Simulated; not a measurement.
Gas-phase electronic energies from the program, PBE0-D4/def2-TZVP geometries. CBS: MP2 limit from def2 TZ/QZ plus the TZ coupled-cluster correction, frozen cores. This one scheme is used for every species. DFT in def2-TZVPP. B3LYP here is the variant with VWN-RPA as its local correlation; programs differ in this. Each species was taken in one conformer, which may not be the lowest.

Reaction (substitution at a C–N bond): `NCOCF` + H–F → `FCOCF` + NH₃

| level | ΔE (kcal/mol) | difference from CCSD(T)/CBS |
| --- | --- | --- |
| PBE-D4 | 1.8 | -0.9 |
| PBE0-D4 | 2.1 | -0.6 |
| B3LYP-D4 | 0.8 | -1.9 |
| ωB97X-V | 0.5 | -2.2 |
| HF/def2-TZVPP | -1.7 | -4.4 |
| MP2/def2-TZVPP | 3.5 | 0.8 |
| CCSD/def2-TZVPP | 1.6 | -1.1 |
| HF/def2-QZVPP | -1.7 | -4.4 |
| SCS-MP2/def2-QZVPP | 2.5 | -0.2 |
| MP2/CBS(def2) | 4.3 | 1.6 |
| CCSD(T)/CBS | 2.7 | 0 |

Largest T1 diagnostic among the species: 0.012.

The D4 term adds +0.9 kcal/mol with B3LYP and +0.5 kcal/mol with PBE0; it sums over pairs of atoms, weighted by their polarisabilities, and B3LYP, whose exchange is more repulsive, gets the larger term. In def2-TZVPP, CCSD(T) changes the Hartree–Fock value by +3.6 kcal/mol (the triples alone add +0.3 kcal/mol) and MP2 changes it by +5.2 kcal/mol.

CCSD(T)/CBS has its own doubt, a few kJ/mol and more with outer-core shells, so smaller differences from it don't rank the levels.

Wall-clock times of runs on species here (2 to 11 atoms): PBE0-D4/def2-TZVPP single point (4 runs), 0.15 to 1.7 s each; CCSD(T)/def2-TZVPP single point (4 runs), 0.25 to 70 s each. They ran on 2 to 4 threads of AMD EPYC 7R13 or Intel Xeon at 2.6 GHz (where recorded). Some hosts were shared with other jobs. The program was a development build.
